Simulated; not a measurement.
Telling isomers of CH4FSi+ apart by their spectra

These gas-phase data were calculated for one isomer of CH4FSi+ at PBE0-D3(BJ)/def2-SVP (harmonic, unscaled wavenumbers; equilibrium rotational constants with average atomic masses):

* rotational constants: 33.22, 5.381, 4.769 GHz
* all wavenumbers above 1500 cm⁻¹: 3031, 2987, 2348, 2294

Candidates:

(1) `FC[SiH2+]`, a singlet
(2) `C[SiH+]F`, a singlet

Question: Which structure fits?

Answer: Candidate (1). 2 modes lie between 2000 and 2380 cm⁻¹, one for each Si–H bond, while (2) has 1.

The same quantities for all candidates:

```
     rotational constants (GHz)  wavenumbers above 1500 cm⁻¹  E above the lowest, PBE0-D3(BJ)/def2-SVP (kcal/mol)
(1)         33.22, 5.381, 4.769       3031, 2987, 2348, 2294                                                 61.5
(2)          27.99, 6.54, 5.484       3181, 3121, 3028, 2360                                                  0.0
```

Harmonic stretches to hydrogen usually lie a few per cent above observed fundamentals. Each candidate is one conformer. Programs: an electronic-structure code.

Timing: 4 timed runs behind this (inputs of 7 atoms) needed 13 to 52 s of wall time each, on one thread of Arm Neoverse V1. Launch command: `dft run input.yaml --threads 1 --pin off --max-ram 2610MiB --events-out events.jsonl --progress --plain --runs-dir runs`. The hosts were shared, so the times are rough. The program was a development build.
